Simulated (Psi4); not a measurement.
# C2H4F2 (1,2-difluoroethane) at M06-L/aug-cc-pVDZ (density fitting with cc-pvtz-jkfit, sweep point 4)

What is the vertical ionisation energy of C2H4F2 (1,2-difluoroethane) at M06-L/aug-cc-pVDZ (density fitting with cc-pvtz-jkfit, sweep point 4)? The job is set up through a Python script.

The calculation is run with Psi4 1.11.

2 further runs of the same task are left out: 2 that didn't finish.

### Step 1. The structure to begin with

C2H4F2 has 8 atoms, charge 0, and is taken as a singlet. SMILES: `FCCF`. The coordinates come from a PBE0-D4/def2-TZVP relaxation. This is one conformer, not always the lowest.

Bond lengths: F1–C2 1.378 Å, C2–C3 1.498 Å, C3–F4 1.378 Å, C2–H5 1.094 Å, C2–H6 1.095 Å, C3–H7 1.095 Å, C3–H8 1.094 Å. Some angles: F1–C2–C3 110.9°, C2–C3–F4 110.9°, F1–C2–H5 108.2°, F1–C2–H6 108.3°, C3–C2–H5 110.5°, C3–C2–H6 109.4°, C2–C3–H7 109.4°, C2–C3–H8 110.5°, F4–C3–H7 108.3°, F4–C3–H8 108.2°.

### Step 2. A single-point energy at M06-L/aug-cc-pVDZ (density fitting with cc-pvtz-jkfit, sweep point 4)

Contents of c2h4f2.py:

```python
import psi4

psi4.set_memory('1600 MB')
psi4.set_num_threads(1)
psi4.set_output_file('run.log', False)

geom = psi4.geometry("""
F     -2.48001987     1.46561489     1.65163953
C     -0.21873580     1.35315729     0.36509509
C      0.41177132    -1.31540056    -0.33519962
F     -1.16809641    -2.17938335    -2.21636529
H     -0.38017510     2.52815120    -1.32815621
H      1.26658894     2.11263822     1.59088484
H      2.36007896    -1.40306496    -1.02948500
H      0.20860687    -2.56173163     1.30160556
units au
symmetry c1
""")

psi4.set_options({
    'basis': 'aug-cc-pVDZ',
    'reference': 'rks',
    'puream': True,
    'scf_type': 'df',
    'dft_radial_points': 99,
    'dft_spherical_points': 590,
    'df_basis_scf': 'cc-pvtz-jkfit',
})

e = psi4.energy('m06-l')
print('E =', round(e, 9))
```

Launch:

```sh
python c2h4f2.py
```

run.log:

```text
[...]
  Running in c1 symmetry.
[...]
  Nuclear repulsion =  128.134632075241342
[...]
  Multiplicity = 1
[...]
  Nalpha       = 17
  Nbeta        = 17
[...]
    Number of basis functions: 128
[...]
   @DF-RKS iter   1:  -278.06282822342502   -3.29033e-01   5.14052e-03 DIIS/ADIIS
[...]
   @DF-RKS iter   8:  -278.28624330437344   -4.90186e-08   4.21810e-07 DIIS
[...]
    Orbital Energies [Eh]
    ---------------------
    Doubly Occupied:
       1A    -24.512801     2A    -24.512797     3A    -10.146238
       4A    -10.146072     5A     -1.193248     6A     -1.184043
       7A     -0.744192     8A     -0.608830     9A     -0.490556
      10A     -0.488576    11A     -0.464711    12A     -0.433749
      13A     -0.424903    14A     -0.360853    15A     -0.316154
      16A     -0.314516    17A     -0.299824
[...]
  @DF-RKS Final Energy:  -278.28624330437344
   => Energetics <=
    Nuclear Repulsion Energy =            128.1346320752413419
    One-Electron Energy =                -638.0308416375588649
    Two-Electron Energy =                 264.8749002025869004
    DFT Exchange-Correlation Energy =     -33.2649339446428201
    Empirical Dispersion Energy =           0.0000000000000000
    VV10 Nonlocal Energy =                  0.0000000000000000
    Total Energy =                       -278.2862433043734427
[...]
 Multipole Moments:
 ------------------------------------------------------------------------------------
     Multipole            Electronic (a.u.)      Nuclear  (a.u.)        Total (a.u.)
 ------------------------------------------------------------------------------------
 L = 1.  Multiply by 2.5417464519 to convert [e a0] to [Debye]
 Dipole X            :         -3.5041526            4.4835203            0.9793677
 Dipole Y            :         -0.6856013            0.8772153            0.1916139
 Dipole Z            :         -0.5424362            0.6940443            0.1516081
 Magnitude           :                                                    1.0093869
[...]
```

On the terminal:

```text
E = -278.286243304
```

Wall time 60 s (1 thread of Intel Xeon at 2.70GHz, shared host); peak memory 1.3 GiB.

### Step 3. The doublet cation

c2h4f2.py: that of step 2 with these lines changed.

```diff
@@ -2,7 +2,8 @@
 
-psi4.set_memory('1600 MB')
+psi4.set_memory(1600000000)
 psi4.set_num_threads(1)
-psi4.set_output_file('run.log', False)
+psi4.core.set_output_file('run.log', False)
 
-geom = psi4.geometry("""
+mol = psi4.geometry("""
+1 2
 F     -2.48001987     1.46561489     1.65163953
@@ -21,3 +22,3 @@
     'basis': 'aug-cc-pVDZ',
-    'reference': 'rks',
+    'reference': 'uks',
     'puream': True,
@@ -27,5 +28,8 @@
     'df_basis_scf': 'cc-pvtz-jkfit',
+    'maxiter': 100,
 })
 
-e = psi4.energy('m06-l')
-print('E =', round(e, 9))
+result = psi4.energy('M06-L')
+print('E =', round(result, 9))
+for k, v in sorted(psi4.core.scalar_variables().items()):
+    print(f'{k:45s} {v:18.10f}')
```

Launch:

```sh
python c2h4f2.py
```

run.log:

```text
[...]
  Running in c1 symmetry.
[...]
  Nuclear repulsion =  128.134632075241342
[...]
  Multiplicity = 2
[...]
  Nalpha       = 17
  Nbeta        = 16
[...]
    Number of basis functions: 128
[...]
   @DF-UKS iter   1:  -277.68421086863748    4.95840e-02   4.41558e-03 DIIS/ADIIS
[...]
   @DF-UKS iter  11:  -277.85288358404068   -4.83607e-08   3.23338e-07 DIIS
[...]
   @S^2 Observed:                7.523356957E-01
[...]
    Orbital Energies [Eh]
    ---------------------
    Alpha Occupied:
       1A    -24.843393     2A    -24.843389     3A    -10.444359
       4A    -10.444191     5A     -1.506117     6A     -1.497207
       7A     -1.045218     8A     -0.894162     9A     -0.782248
      10A     -0.777425    11A     -0.772339    12A     -0.722181
      13A     -0.715325    14A     -0.680419    15A     -0.614345
      16A     -0.605336    17A     -0.597889
    Alpha Virtual:
      18A     -0.216081    19A     -0.189106    20A     -0.181141
      21A     -0.151311    22A     -0.139374    23A     -0.137366
      24A     -0.104204    25A     -0.087547    26A     -0.074751
[...]
  @DF-UKS Final Energy:  -277.85288358404068
   => Energetics <=
    Nuclear Repulsion Energy =            128.1346320752413419
    One-Electron Energy =                -628.0111973032085189
    Two-Electron Energy =                 254.8605466779150106
    DFT Exchange-Correlation Energy =     -32.8368650339885306
    Empirical Dispersion Energy =           0.0000000000000000
    VV10 Nonlocal Energy =                  0.0000000000000000
    Total Energy =                       -277.8528835840406828
[...]
 Multipole Moments:
 ------------------------------------------------------------------------------------
     Multipole            Electronic (a.u.)      Nuclear  (a.u.)        Total (a.u.)
 ------------------------------------------------------------------------------------
 L = 1.  Multiply by 2.5417464519 to convert [e a0] to [Debye]
 Dipole X            :         -3.0385971            4.4835203            1.4449232
 Dipole Y            :         -0.5945130            0.8772153            0.2827023
 Dipole Z            :         -0.4703750            0.6940443            0.2236693
 Magnitude           :                                                    1.4892117
[...]
```

On the terminal:

```text
E = -277.852883584
CURRENT ENERGY                                   -277.8528835840
CURRENT REFERENCE ENERGY                         -277.8528835840
DD SOLVATION ENERGY                                 0.0000000000
DFT FUNCTIONAL TOTAL ENERGY                      -277.8528835840
DFT TOTAL ENERGY                                 -277.8528835840
DFT VV10 ENERGY                                     0.0000000000
DFT XC ENERGY                                     -32.8368650340
GRID ELECTRONS ALPHA                               17.0000003212
GRID ELECTRONS BETA                                16.0000003416
GRID ELECTRONS TOTAL                               33.0000006628
NUCLEAR REPULSION ENERGY                          128.1346320752
ONE-ELECTRON ENERGY                              -628.0111973032
PCM POLARIZATION ENERGY                             0.0000000000
PE ENERGY                                           0.0000000000
SCF ITERATION ENERGY                             -277.8528835840
SCF ITERATIONS                                     11.0000000000
SCF TOTAL ENERGY                                 -277.8528835840
TWO-ELECTRON ENERGY                               254.8605466779
XC GRID RADIAL POINTS                              99.0000000000
XC GRID SPHERICAL POINTS                          590.0000000000
XC GRID TOTAL POINTS                           447181.0000000000
```

It took 1.8 min on 1 thread of Intel Xeon at 2.70GHz, shared host; peak memory 1.3 GiB.

### Step 4. Outcome

At M06-L/aug-cc-pVDZ (density fitting with cc-pvtz-jkfit, sweep point 4):

```
                                          quantity          value
                      singlet C2H4F2: total energy  -278.28624 Eh
                     singlet C2H4F2: dipole moment         2.57 D
                       singlet C2H4F2: HOMO energy       -8.16 eV
                       singlet C2H4F2: LUMO energy       -0.25 eV
                     singlet C2H4F2: HOMO–LUMO gap        7.91 eV
                      doublet cation: total energy  -277.85288 Eh
doublet cation: HOMO energy (highest over α and β)      -15.97 eV
 doublet cation: LUMO energy (lowest over α and β)      -15.43 eV
                              doublet cation: ⟨S²⟩          0.752
vertical ionisation energy (to the doublet cation)      11.792 eV
```

What this shows: The vertical ionisation energy comes to 11.79 eV (1138 kJ/mol). The negative HOMO energy of the first species, 8.16 eV, lies 3.63 eV below that difference.
